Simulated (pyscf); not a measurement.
PySCF, gas phase, ωB97X-D3(BJ)/def2-SVP geometries.

**Question.** For H₂N–Os(=O)(=O)(=O)–OH → O=Os(=O)(=O)=O + ammonia (NH₃), an elimination (singlet surface; N–Os, H–O broken, H–N formed), PBE/def2-TZVP gives ΔE‡ = 9.0 kcal/mol and ΔE = -17.4 kcal/mol (zero: the reactant's lowest minimum found). In which direction and how far do B3LYP-D3(BJ)/def2-TZVP, PBE0-D3(BJ)/def2-TZVP, ωB97M-D3(BJ)/def2-TZVP move these?

**Answer.** B3LYP-D3(BJ): ΔE‡ = 12.9 kcal/mol, ΔE = -16.4 kcal/mol; PBE0-D3(BJ): ΔE‡ = 12.4 kcal/mol, ΔE = -14.9 kcal/mol; ωB97M-D3(BJ): ΔE‡ = 14.1 kcal/mol, ΔE = -17.6 kcal/mol. PBE's barrier lies under all of them, by 3.5 to 5.1 kcal/mol. Its reaction energy matches one of them and lies within 2.5 kcal/mol of the others. On the reactant side the descent ends in a point of other shape or electronic state (no frequency run), 10.6 kcal/mol over the lowest minimum found and 3.7 kcal/mol under the saddle at ωB97X-D3(BJ)/def2-TZVP. On the product side the descent ends in a bound adduct, 10.6 kcal/mol under the separated species and 40.6 kcal/mol under the saddle at ωB97X-D3(BJ)/def2-TZVP. One saddle was located; it need not be the lowest between these sides. Elements past Kr carry the def2 core potentials, without spin-orbit coupling.
